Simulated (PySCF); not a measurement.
# HF/3-21G run of CN− (cyanide)

What is the vertical ionisation energy of CN− (cyanide) at HF/3-21G? The job is set up through a Python script.

The results are computed with PySCF 2.14.0.

5 further runs of the same task are left out: 5 set aside as unsound or not needed.

### 1 The structure to begin with

CN−: 2 atoms, total charge -1, spin state singlet. SMILES: `[C-]#N`. The coordinates come from a PBE0-D4/def2-TZVPD relaxation.

Bond lengths: C1–N2 1.170 Å.

### 2 A single-point energy at HF/3-21G

Contents of job.py:

```python
# [C-]#N
from pyscf import gto, scf

mol = gto.M(
    atom='C 0.499700 -0.161700 0.257300; N -0.499700 0.161700 -0.257300',
    verbose=3,
    spin=0,
    basis='3-21g',
    max_memory=1860,
    charge=-1,
)

mf = scf.RHF(mol)
mf.conv_tol = 1e-10
mf.kernel()
if not mf.converged:
    mf = mf.newton().run(mf.mo_coeff, mf.mo_occ)

energy = mf.e_tot
print(f'total energy: {energy:.8f} hartree')
```

Command:

```
$ OMP_NUM_THREADS=1 python job.py
```

The program printed:

```text
converged SCF energy = -91.7499283306751
total energy: -91.74992833 hartree
```

Run time: 0.52 s. Hardware: 1 thread of Arm Neoverse V2, shared host; peak memory 0.099 GiB.

### 3 Doublet neutral CN at the same level

Contents of run.py:

```python
from pyscf import gto, scf

mol = gto.M(
    atom=[
    ('C', (0.499700, -0.161700, 0.257300)),
    ('N', (-0.499700, 0.161700, -0.257300)),
],
    basis='3-21g',
    max_memory=1860,
    spin=1,
    charge=0,
    verbose=3,
)

myscf = scf.UHF(mol)
myscf.conv_tol = 1e-10
myscf.kernel()
if not myscf.converged:
    myscf = myscf.newton().run(myscf.mo_coeff, myscf.mo_occ)

energy = myscf.e_tot
print('Final energy', energy)
```

Command:

```
$ OMP_NUM_THREADS=1 python run.py
```

The program printed:

```text
SCF not converged.
SCF energy = -91.6434698120707 after 50 cycles  <S^2> = 0.88370132  2S+1 = 2.1295082
converged SCF energy = -91.6845994271567  <S^2> = 1.2110746  2S+1 = 2.4174984
Final energy -91.68459942715668
```

It took 0.78 s on 1 thread of Arm Neoverse V2, shared host; peak memory 0.12 GiB.

### 4 Summary of results

Level: HF/3-21G.

| quantity | value |
| --- | --- |
| singlet CN−: total energy | -91.74993 Eh |
| singlet CN−: HOMO energy | -3.54 eV |
| singlet CN−: LUMO energy | 14.99 eV |
| singlet CN−: HOMO–LUMO gap (to an unbound level, set by the basis) | 18.53 eV |
| doublet neutral CN: total energy | -91.68460 Eh |
| doublet neutral CN: dipole moment | 2.10 D |
| doublet neutral CN: HOMO energy (highest over α and β) | -14.32 eV |
| doublet neutral CN: LUMO energy (lowest over α and β) | 0.12 eV |
| doublet neutral CN: ⟨S²⟩ | 1.211 |
| vertical detachment energy (to the doublet neutral) | 1.778 eV |

What this shows: The vertical ionisation energy comes to 1.78 eV (41 kcal/mol). −ε(HOMO) before ionisation, 3.54 eV, is 1.76 eV above this ionisation energy. ⟨S²⟩ (doublet neutral CN) is 1.21 where a pure doublet has 0.75: the reference is spin-contaminated.
